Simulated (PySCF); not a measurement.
# C3H8O (1-propanol): HF/aug-cc-pVDZ (density fitting with cc-pvtz-jkfit)

Aim: the vertical ionisation energy of C3H8O (1-propanol) at HF/aug-cc-pVDZ (density fitting with cc-pvtz-jkfit), from 2 runs. Input form: a Python script.

The results are computed with PySCF 2.14.0.

2 further runs of the same task are left out: 2 set aside as unsound or not needed.

## 1. The structure to begin with

C3H8O has 12 atoms, charge 0, and is taken as a singlet. As SMILES, `CCCO`. The shape is that of a PBE0-D4/def2-TZVP optimisation. This is one conformer, not always the lowest.

Bond lengths: C1–C2 1.518 Å, C2–C3 1.517 Å, C3–O4 1.414 Å, C1–H5 1.092 Å, C1–H6 1.092 Å, C1–H7 1.094 Å, C2–H8 1.098 Å, C2–H9 1.096 Å, C3–H10 1.094 Å, C3–H11 1.099 Å, O4–H12 0.961 Å. Some angles: C1–C2–C3 113.2°, C2–C3–O4 113.3°, C1–C2–H8 110.1°, C1–C2–H9 110.3°, C3–C2–H8 108.8°, C3–C2–H9 108.2°, C2–C1–H5 110.9°, C2–C1–H6 111.5°, C2–C1–H7 110.9°, C2–C3–H10 109.9°.

## 2. A single-point energy at HF/aug-cc-pVDZ (density fitting with cc-pvtz-jkfit)

File run.py:

```python
from pyscf import gto

mol = gto.M(
    atom='''
C     -1.945851     1.484758     1.112671
C     -0.486416    -0.961304     0.764772
C      2.012558    -0.601122    -0.594319
O      1.739682     0.397031    -3.057577
H     -2.290726     2.399385    -0.703734
H     -3.767925     1.153678     2.023519
H     -0.884959     2.814180     2.286758
H     -1.633101    -2.329654    -0.292341
H     -0.104313    -1.838892     2.601397
H      3.180220     0.765150     0.426889
H      3.059656    -2.393716    -0.639105
H      0.777811    -0.785748    -4.043636
''',
    verbose=3,
    basis='aug-cc-pvdz',
    charge=0,
    max_memory=1860,
    unit='bohr',
)

hf = mol.RHF()
hf = hf.density_fit(auxbasis='cc-pvtz-jkfit')
hf.conv_tol = 1e-10
hf.kernel()
if not hf.converged:
    hf = hf.newton().run(hf.mo_coeff, hf.mo_occ)

e_final = hf.e_tot
print('E(%s) = %.9f' % ('HF', e_final))
```

Started as:

```bash
OMP_NUM_THREADS=1 python run.py
```

Output:

```text
converged SCF energy = -193.144003747555
E(HF) = -193.144003748
```

It took 2.7 s on 1 thread of Arm Neoverse V2, shared host; peak memory 0.24 GiB.

## 3. The doublet cation, same level

File input.py:

```python
from pyscf import gto

system = gto.Mole()
system.atom = '''
C     -1.945851     1.484758     1.112671
C     -0.486416    -0.961304     0.764772
C      2.012558    -0.601122    -0.594319
O      1.739682     0.397031    -3.057577
H     -2.290726     2.399385    -0.703734
H     -3.767925     1.153678     2.023519
H     -0.884959     2.814180     2.286758
H     -1.633101    -2.329654    -0.292341
H     -0.104313    -1.838892     2.601397
H      3.180220     0.765150     0.426889
H      3.059656    -2.393716    -0.639105
H      0.777811    -0.785748    -4.043636
'''
system.max_memory = 1860
system.verbose = 3
system.spin = 1
system.basis = 'aug-cc-pvdz'
system.unit = 'bohr'
system.charge = 1
system.build()

mf = system.UHF()
mf = mf.density_fit(auxbasis='cc-pvtz-jkfit')
mf.conv_tol = 1e-10
mf.kernel()
if not mf.converged:
    mf = mf.newton().run(mf.mo_coeff, mf.mo_occ)

etot = mf.e_tot
print(f'total energy: {etot:.8f} hartree')
```

Started as:

```bash
OMP_NUM_THREADS=1 python input.py
```

Output:

```text
converged SCF energy = -192.798728481033  <S^2> = 0.76246253  2S+1 = 2.0124239
total energy: -192.79872848 hartree
```

It took 8.7 s on 1 thread of Arm Neoverse V2, shared host; peak memory 0.27 GiB.

## 4. Outcome

At HF/aug-cc-pVDZ (density fitting with cc-pvtz-jkfit):

```
                                          quantity          value
                       singlet C3H8O: total energy  -193.14400 Eh
                      singlet C3H8O: dipole moment         1.78 D
                        singlet C3H8O: HOMO energy      -11.85 eV
                        singlet C3H8O: LUMO energy        0.96 eV
                      singlet C3H8O: HOMO–LUMO gap       12.82 eV
                      doublet cation: total energy  -192.79873 Eh
doublet cation: HOMO energy (highest over α and β)      -18.29 eV
 doublet cation: LUMO energy (lowest over α and β)       -6.87 eV
                              doublet cation: ⟨S²⟩          0.762
vertical ionisation energy (to the doublet cation)       9.395 eV
```

What this shows: Removing an electron at fixed nuclei costs 9.40 eV (907 kJ/mol). The negative HOMO energy of the first species, 11.85 eV, lies 2.46 eV above that difference. Mulliken charges (singlet C3H8O) run from -0.70 on O4 to +0.94 on C3; in a basis this large or diffuse they mean little. Mulliken charges (doublet cation) run from -0.21 on O4 to +0.79 on C3; in a basis this large or diffuse they mean little.
